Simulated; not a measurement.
Input file:

```yaml
crystal:
  periodic: [false, false, false]
  atoms:
    - {symbol: Al, position_ang: [0.000000, -0.888930, -0.000475]}
    - {symbol: F, position_ang: [0.000000, 0.631755, -0.984846]}
    - {symbol: F, position_ang: [0.000000, 0.630704, 0.985520]}
basis:
  gaussian: {orbitals: "6-31G*"}
total_charge: 1
magnetization: {spin_polarized: false, initial_magnetization: 2}
correlation: {method: sc_nevpt2, electrons: valence, active_space: {window: {electrons: 4, orbitals: 4}, states: [{multiplicity: 4, weights: [-1, 1]}]}}
```

```sh
$ dft run in.yaml --threads 1 --pin off --events-out ev --progress --plain --max-ram 2393MiB
```

Question: One thing in this input was set wrong on purpose, beside settings that are merely unusual. What is the gravest fault, and what does the program do?

Answer: Impossible set of states or weights. How the run ends: refused.
```
Error: set 0 asks for 2 states and needs as many positive weights; it has [-1.0, 1.0]
```

The run behind this (3 atoms in its input) lasted 0.03 s of wall time on one thread of Arm Neoverse V2. The host was shared with other jobs. The program was a development build.
